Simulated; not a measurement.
Input:

Input:
```yaml
crystal:
  periodic: [false, false, false]
  atoms:
    - {symbol: C, position_ang: [-0.71993907, -0.04380357, -0.00540404]}
    - {symbol: C, position_ang: [0.71993907, 0.04380357, 0.00540404]}
    - {symbol: H, position_ang: [-1.33153966, 0.49433659, 0.71319632]}
    - {symbol: H, position_ang: [-1.25097276, -0.65146555, -0.73258128]}
    - {symbol: H, position_ang: [1.33086456, -0.64327154, 0.58396641]}
    - {symbol: H, position_ang: [1.25164786, 0.80040050, -0.56458145]}
basis:
  gaussian:
    orbitals: def2-TZVP
hamiltonian:
  xc: b3lyp
  dispersion: d3bj
magnetization: {spin_polarized: true, initial_magnetization: 2}
phonons: {temperatures: {t_min: 298.15, t_max: 298.15, t_step: 100}}
```

Q: What final total energy does it print?

A: -78.52489 Eh (B3LYP-D3(BJ)/def2-TZVP). The basis has 86 functions.
